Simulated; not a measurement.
Job for the program: R-CCSD(T)/aug-cc-pV(D+d)Z on SiH4 (SMILES [SiH4]) with ghost functions. Files ending in .json are basis or fitting sets from the Basis Set Exchange.

Input:
```yaml
crystal:
  periodic: [false, false, false]
  atoms:
    - {symbol: Si, position_ang: [-0.01941855, 0.30518365, 0.28513973]}
    - {symbol: H, position_ang: [-1.49070414, 0.40063928, 0.41075647]}
    - {symbol: H, position_ang: [0.43566956, -1.01323627, 0.77953210]}
    - {symbol: H, position_ang: [0.61669308, 1.37665619, 1.08327955]}
    - {symbol: H, position_ang: [0.36471552, 0.45689561, -1.13688620]}
basis:
  gaussian:
    orbitals: aug-cc-pV_D+d_Z.json
    ghost_atoms:
      - {symbol: C, position_ang: [-0.72826133, -0.11053631, 3.95544174]}
      - {symbol: C, position_ang: [0.75180312, -0.27026166, 4.28909139]}
      - {symbol: H, position_ang: [-1.06961206, -0.89413996, 3.27611892]}
      - {symbol: H, position_ang: [-0.92668334, 0.85110454, 3.47802380]}
      - {symbol: H, position_ang: [-1.34643699, -0.16372294, 4.85373070]}
      - {symbol: H, position_ang: [0.94871659, -1.23124920, 4.76827876]}
      - {symbol: H, position_ang: [1.09185237, 0.51354220, 4.96871608]}
      - {symbol: H, position_ang: [1.36956069, -0.21772359, 3.39081475]}
magnetization: {spin_polarized: false}
correlation: {method: ccsd_t, electrons: outside_noble_gas}
scf: {lower_state_search: off}
```

The head of its log:

```
WARN dft: RAYON_NUM_THREADS=1 ignored (pool sized by the plan → 1); use --threads N
Functional definition: HF
these checks for a lower state are left out or cut short: stability, starts, cluster_reference, orbital_swaps, neighbouring_geometries, increment
integrals: 0.52 GiB planned
1431 factors; integrals over basis functions are off by at most 9.1e-4 eV
mean field: 0.40 GiB planned
mean field evaluation 1: about -7924.6961 eV, gradient 9.8e0 eV
mean field evaluation 2: about -7924.6954 eV, gradient 9.7e0 eV
mean field evaluation 4: about -7925.3336 eV, gradient 3.2e-1 eV
mean field evaluation 8: about -7925.3344 eV, gradient 1.4e-5 eV
mean field -7925.33442276 eV, -291.2506680519 hartree, gradient 2.9e-6 eV, S^2 0.000000; 0 other end points of the search recorded, 0 dependent functions left out
5 core orbitals not correlated
reference -7925.33442276 eV, -291.2506680519 hartree; 4, 4 occupied and 159, 159 virtual orbitals, 1431 factors
```

Problem. Give the final energy of this run.

Solution. -291.4075 hartree (reference determinant -291.2507, T1 diagnostic 0.011).
